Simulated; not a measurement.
TO phonon frequency at X of rock-salt YN at several levels of theory

No measured frequency is given here.

```json
[
 {"level (code)": "LDA", "value (cm⁻¹)": "272", "cell (Å³/atom)": "14.50"},
 {"level (code)": "PBE", "value (cm⁻¹)": "[?]", "cell (Å³/atom)": "14.76"},
 {"level (code)": "r²SCAN", "value (cm⁻¹)": "302", "cell (Å³/atom)": "14.67"},
 {"level (code)": "LC-ωPBE", "value (cm⁻¹)": "334", "cell (Å³/atom)": "14.50"},
 {"level (code)": "PBE0", "value (cm⁻¹)": "[?]", "cell (Å³/atom)": "14.55"},
 {"level (code)": "Hartree–Fock", "value (cm⁻¹)": "352", "cell (Å³/atom)": "15.27"}
]
```

**Question.** Complete the blanks.

**Answer.** 
- PBE, value (cm⁻¹): 282
- PBE0, value (cm⁻¹): 308

Values are at the level's own equilibrium cell; LDA at the measured cell. Cutoffs and k meshes differ between the levels. The program's density-functional and Hartree–Fock values are scalar-relativistic unless marked +SOC, with PAW data made under PBE.
